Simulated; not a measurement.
System: C$_{2}$H$_{2}$F, charge 0, doublet. C2H2F (SMILES C=[C]F, doublet).
B3LYP-D3(BJ)/def2-TZVP minimum from the program:
```xyz
5

C     -0.0030     0.4279    -0.0061
C      1.2000    -0.0902     0.0004
F     -1.1765    -0.1568     0.0031
H      1.3403    -1.1676     0.0158
H      2.0667     0.5527    -0.0094
```
Charge 0, spin multiplicity 2.

Atomisation energy term by term, kcal/mol (programs: the program). UHF or UKS for unpaired electrons; spin-orbit terms are left out. Cores are frozen in correlated methods. Rows without X2C or -DK are non-relativistic. CBS(X,Y): correlation extrapolated as X^-3, Hartree-Fock from the larger set (Q,5: extrapolated as (X+1)exp(-9√X)). A bracket is a step between two methods taken in the basis named. '+ core + X2C': CCSD(T) terms for core correlation (cc-pwCVTZ) and scalar relativity (cc-pVTZ-DK). Where a partner has so few electrons that a lower coupled-cluster level is exact, that level stands in. The UHF reference of C2H2F (C=[C]F, doublet) is spin-contaminated (<S^2> up to 0.18 over the pure value in the sets run).

```
term                                                basis  kcal/mol
-----------------------  --------------------------------  --------
Hartree-Fock                         CBS(cc-pVQZ,cc-pV5Z)    326.53
CCSD correlation                     CBS(cc-pVQZ,cc-pV5Z)    115.47
(T)                                  CBS(cc-pVQZ,cc-pV5Z)      9.82
CCSDT(Q) - CCSD(T)                                cc-pVDZ      1.02
core correlation                                cc-pwCVTZ      2.17
scalar relativity                         X2C, cc-pVTZ-DK     -0.47
minus zero-point energy  B3LYP-D3(BJ)/def2-TZVP, harmonic    -19.25
sum: D0                                                       435.3
```
